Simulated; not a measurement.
**Formation enthalpy of rock-salt SrSe: levels of theory against measurement**

Reference value: -1.999 eV/atom (measured, 298 K, copied from a table, unchecked, not corrected to a static lattice; as tabulated in the CRC Handbook).

| level (code) | value (eV/atom) | difference (eV/atom) |
|---|---|---|
| LDA | -2.127 | -0.128 |
| PBE | -2.072 | -0.073 |
| PBEsol | -2.078 | -0.079 |
| r²SCAN | -2.380 | -0.381 |
| HSE06 | -2.264 | -0.265 |
| PBE0 | -2.290 | -0.291 |

Nearest, and alike: PBE (-0.073 eV/atom), PBEsol (-0.079 eV/atom). r²SCAN (-0.381 eV/atom) lies farthest from it. Within 0.1 eV/atom: PBE, PBEsol. All 6 levels lie below the reference.

The measured value isn't corrected to a static lattice, so vibrations enter the comparison.  At several levels, among them PBE, r²SCAN and, more strongly, HSE06, the trigonal selenium that serves as reference relaxed to a cell well above its measured volume. Each level is taken at its own relaxed cell. Cutoffs and k meshes differ between the levels. The program's density-functional and Hartree–Fock values are scalar-relativistic unless marked +SOC, with PAW data made under PBE.

Differences are worked out from the printed values.

The program is a quantum-chemistry and plane-wave code.
